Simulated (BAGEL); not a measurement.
**C5H10O (cyclopentanol): RI-MP2/6-31G(d) (density fitting with cc-pvqz-jkfit, spherical functions)**

What is the energy change on altering one bond length of C5H10O (cyclopentanol) at RI-MP2/6-31G* (density fitting with cc-pvqz-jkfit, spherical functions)? 

The calculation is run with BAGEL 1.2.2.

1 further run of the same task is left out (set aside as unsound or not needed).

## (1) Starting point

C5H10O: 16 atoms, total charge 0, spin state singlet. As SMILES, `OC1CCCC1`. The coordinates come from a PBE0-D4/def2-TZVP relaxation. This is one conformer, not always the lowest.

Bond lengths: O1–C2 1.419 Å, C2–C3 1.539 Å, C3–C4 1.544 Å, C4–C5 1.532 Å, C2–C6 1.526 Å, C5–C6 1.525 Å, O1–H7 0.961 Å, C2–H8 1.091 Å, C3–H9 1.092 Å, C3–H10 1.092 Å, C4–H11 1.092 Å, C4–H12 1.093 Å, C5–H13 1.097 Å, C5–H14 1.091 Å, C6–H15 1.096 Å, C6–H16 1.091 Å. Some angles: O1–C2–C3 112.4°, O1–C2–C6 111.9°, C3–C2–C6 104.0°, C2–C3–C4 106.5°, C3–C4–C5 105.4°, C4–C5–C6 103.2°, C2–C6–C5 103.3°, O1–C2–H8 104.4°, C3–C2–H8 112.1°, C6–C2–H8 112.3°.

## (2) The energy at RI-MP2/6-31G(d) (density fitting with cc-pvqz-jkfit, spherical functions)

The input, calc.json:

```json
{ "bagel": [

{
  "title": "molecule",
  "basis": "6-31gs.json",
  "df_basis": "cc-pvqz-jkfit",
  "angstrom": "true",
  "geometry": [
    { "atom": "O", "xyz": [    0.395280,    2.037580,    0.510240 ] },
    { "atom": "C", "xyz": [    0.339420,    0.684520,    0.932600 ] },
    { "atom": "C", "xyz": [    1.267900,   -0.226220,    0.110430 ] },
    { "atom": "C", "xyz": [    0.367510,   -0.975980,   -0.894860 ] },
    { "atom": "C", "xyz": [   -1.024560,   -0.356480,   -0.734960 ] },
    { "atom": "C", "xyz": [   -1.046780,    0.080720,    0.725460 ] },
    { "atom": "H", "xyz": [    0.157330,    2.074940,   -0.420280 ] },
    { "atom": "H", "xyz": [    0.623740,    0.716690,    1.985710 ] },
    { "atom": "H", "xyz": [    2.030600,    0.385540,   -0.375750 ] },
    { "atom": "H", "xyz": [    1.796190,   -0.926660,    0.761020 ] },
    { "atom": "H", "xyz": [    0.737580,   -0.915300,   -1.920000 ] },
    { "atom": "H", "xyz": [    0.324400,   -2.038130,   -0.639810 ] },
    { "atom": "H", "xyz": [   -1.139870,    0.513970,   -1.392260 ] },
    { "atom": "H", "xyz": [   -1.830240,   -1.045770,   -0.993960 ] },
    { "atom": "H", "xyz": [   -1.160320,   -0.798390,    1.369600 ] },
    { "atom": "H", "xyz": [   -1.838180,    0.788950,    0.976830 ] }
  ]
},
{
  "title": "hf"
},
{
  "title": "mp2",
  "ncore": 6
}

]}
```

The basis set 6-31G* is read from a file made from the Basis Set Exchange's data (not shown).

Launch:

```bash
$ BAGEL_NUM_THREADS=1 BAGEL calc.json > calc.out
```

Standard output:

```text
* using 1 threads per process

  ===============================================================
  ===============================================================

  *** Geometry ***

  { "atom" : "O", "xyz" : [      0.746971,      3.850468,      0.964214 ] },
  { "atom" : "C", "xyz" : [      0.641411,      1.293555,      1.762359 ] },
  { "atom" : "C", "xyz" : [      2.395984,     -0.427494,      0.208682 ] },
  { "atom" : "C", "xyz" : [      0.694493,     -1.844335,     -1.691040 ] },
  { "atom" : "C", "xyz" : [     -1.936138,     -0.673650,     -1.388873 ] },
  { "atom" : "C", "xyz" : [     -1.978128,      0.152539,      1.370921 ] },
  { "atom" : "H", "xyz" : [      0.297311,      3.921068,     -0.794214 ] },
  { "atom" : "H", "xyz" : [      1.178698,      1.354348,      3.752448 ] },
  { "atom" : "H", "xyz" : [      3.837278,      0.728565,     -0.710065 ] },
  { "atom" : "H", "xyz" : [      3.394307,     -1.751134,      1.438119 ] },
  { "atom" : "H", "xyz" : [      1.393824,     -1.729666,     -3.628274 ] },
  { "atom" : "H", "xyz" : [      0.613027,     -3.851508,     -1.209066 ] },
  { "atom" : "H", "xyz" : [     -2.154042,      0.971263,     -2.630990 ] },
  { "atom" : "H", "xyz" : [     -3.458652,     -1.976219,     -1.878312 ] },
  { "atom" : "H", "xyz" : [     -2.192687,     -1.508738,      2.588169 ] },
  { "atom" : "H", "xyz" : [     -3.473657,      1.490899,      1.845941 ] },

  Number of auxiliary basis functions:     1146

  Since a DF basis is specified, we compute 2- and 3-index integrals:
    o Being stored without compression. Storage requirement is 0.099 GB

  Number of basis functions:      104
  Number of electrons      :       48

    * METHOD: MOLECULE                             2.04

  *** RHF ***

  === Nuclear Repulsion ===
   258.0958461840

      * DIIS with orbital gradients will be used.

  === RHF iteration (6-31gs.json) ===
      0       -269.78932897          0.01602575           0.40
      1       -269.96429655          0.00750862           0.36
      2       -270.00778244          0.00183693           0.36
      3       -270.01070025          0.00037259           0.39
      4       -270.01080362          0.00008762           0.38
      5       -270.01081151          0.00001791           0.39
      6       -270.01081202          0.00000611           0.39
      7       -270.01081207          0.00000160           0.39
      8       -270.01081208          0.00000049           0.39
      9       -270.01081208          0.00000017           0.38
     10       -270.01081208          0.00000006           0.35
     11       -270.01081208          0.00000002           0.38
     12       -270.01081208          0.00000001           0.38
    * SCF iteration converged.

    * Permanent dipole moment:
           (    0.184473,     0.622926,     0.405193) a.u.

    * METHOD: HF                                   5.67

  *** RHF ***

  === Nuclear Repulsion ===
   258.0958461840

      * DIIS with orbital gradients will be used.

  === RHF iteration (6-31gs.json) ===
      0       -270.01081208          0.00000000           0.37
    * SCF iteration converged.

    * Permanent dipole moment:
           (    0.184473,     0.622926,     0.405193) a.u.

  === DF-MP2 calculation ===

    * freezing 6 orbitals
    * 3-index integral transformation done
    * assembly done

      MP2 correlation energy:   -0.8230308723      0.34

      MP2 total energy:       -270.8338429494

    * METHOD: MP2                                  1.14

  ===============================================================
```

Wall time 9 s (1 thread of Arm Neoverse V1, shared host); peak memory 0.32 GiB.

## (3) The distorted shape, same level

The input, input.json:

```json
{ "bagel" : [

{
  "title" : "molecule",
  "basis" : "6-31gs.json",
  "df_basis" : "cc-pvqz-jkfit",
  "angstrom" : "true",
  "geometry" : [
    { "atom" : "O", "xyz" : [       0.514259,       2.018899,       0.975517 ] },
    { "atom" : "C", "xyz" : [       0.458399,       0.665839,       1.397877 ] },
    { "atom" : "C", "xyz" : [       1.386879,      -0.244901,       0.575707 ] },
    { "atom" : "C", "xyz" : [       0.486489,      -0.994661,      -0.429583 ] },
    { "atom" : "C", "xyz" : [      -0.905581,      -0.375161,      -0.269683 ] },
    { "atom" : "C", "xyz" : [      -0.927801,       0.062039,       1.190737 ] },
    { "atom" : "H", "xyz" : [       0.157330,       2.074940,      -0.420280 ] },
    { "atom" : "H", "xyz" : [       0.742719,       0.698009,       2.450987 ] },
    { "atom" : "H", "xyz" : [       2.149579,       0.366859,       0.089527 ] },
    { "atom" : "H", "xyz" : [       1.915169,      -0.945341,       1.226297 ] },
    { "atom" : "H", "xyz" : [       0.856559,      -0.933981,      -1.454723 ] },
    { "atom" : "H", "xyz" : [       0.443379,      -2.056811,      -0.174533 ] },
    { "atom" : "H", "xyz" : [      -1.020891,       0.495289,      -0.926983 ] },
    { "atom" : "H", "xyz" : [      -1.711261,      -1.064451,      -0.528683 ] },
    { "atom" : "H", "xyz" : [      -1.041341,      -0.817071,       1.834877 ] },
    { "atom" : "H", "xyz" : [      -1.719201,       0.770269,       1.442107 ] }
  ]
},

{
  "title" : "hf",
  "charge" : 0
},

{
  "title" : "mp2",
  "charge" : 0,
  "ncore" : 6
}

]}
```

The basis set 6-31G* is read from a file made from the Basis Set Exchange's data (not shown).

Launch:

```bash
$ BAGEL_NUM_THREADS=1 BAGEL input.json > input.out
```

Standard output:

```text
* using 1 threads per process

  ===============================================================
  ===============================================================

  *** Geometry ***

  { "atom" : "O", "xyz" : [      0.971809,      3.815166,      1.843460 ] },
  { "atom" : "C", "xyz" : [      0.866249,      1.258253,      2.641605 ] },
  { "atom" : "C", "xyz" : [      2.620821,     -0.462796,      1.087929 ] },
  { "atom" : "C", "xyz" : [      0.919331,     -1.879637,     -0.811794 ] },
  { "atom" : "C", "xyz" : [     -1.711300,     -0.708952,     -0.509627 ] },
  { "atom" : "C", "xyz" : [     -1.753290,      0.117237,      2.250167 ] },
[... 8 lines of this table left out ...]
  { "atom" : "H", "xyz" : [     -1.967849,     -1.544040,      3.467415 ] },
  { "atom" : "H", "xyz" : [     -3.248819,      1.455597,      2.725187 ] },

  Number of auxiliary basis functions:     1146

  Since a DF basis is specified, we compute 2- and 3-index integrals:
    o Being stored without compression. Storage requirement is 0.099 GB

  Number of basis functions:      104
  Number of electrons      :       48

    * METHOD: MOLECULE                             2.05

  *** RHF ***

  === Nuclear Repulsion ===
   256.1822739233

      * DIIS with orbital gradients will be used.

  === RHF iteration (6-31gs.json) ===
      0       -269.63680648          0.01703519           0.42
      1       -269.81121134          0.01078638           0.39
      2       -269.90307200          0.00234947           0.39
      3       -269.90834545          0.00075950           0.40
      4       -269.90884453          0.00016823           0.40
      5       -269.90891086          0.00005958           0.40
[... 9 lines of this table left out ...]
     15       -269.90892179          0.00000001           0.40
     16       -269.90892179          0.00000001           0.40
    * SCF iteration converged.

    * Permanent dipole moment:
           (    0.191929,     0.655349,     0.410387) a.u.

    * METHOD: HF                                   7.49

  *** RHF ***

  === Nuclear Repulsion ===
   256.1822739233

      * DIIS with orbital gradients will be used.

  === RHF iteration (6-31gs.json) ===
      0       -269.90892179          0.00000000           0.37
    * SCF iteration converged.

    * Permanent dipole moment:
           (    0.191929,     0.655349,     0.410387) a.u.

  === DF-MP2 calculation ===

    * freezing 6 orbitals
    * 3-index integral transformation done
    * assembly done

      MP2 correlation energy:   -0.8468825560      0.32

      MP2 total energy:       -270.7558043414

    * METHOD: MP2                                  1.12

  ===============================================================
```

Run time: 11 s. Hardware: 1 thread of Arm Neoverse V1, shared host; peak memory 0.32 GiB.

## (4) Outcome

Level: RI-MP2/6-31G* (density fitting with cc-pvqz-jkfit, spherical functions), 6 core orbitals frozen.

| quantity | value |
| --- | --- |
| first shape: total energy | -270.83384 Eh |
| first shape: correlation energy (6 core orbitals frozen) | -823.0 mEh |
| distorted shape: total energy | -270.75580 Eh |
| distorted shape: correlation energy (6 core orbitals frozen) | -846.9 mEh |
| energy change with the O1–H7 bond stretched from 0.961 to 1.442 Å | 2.124 eV |

In words: One bond (distorted shape) is far stretched, which a spin-restricted single reference describes badly; perturbation theory on it can break down and give far too much correlation. With the O1–H7 bond stretched from 0.961 to 1.442 Å the energy rises by 2.12 eV (205 kJ/mol). The first shape isn't relaxed at this level, so the change isn't measured from a minimum. A restricted reference can't describe the breaking bond well at this length.
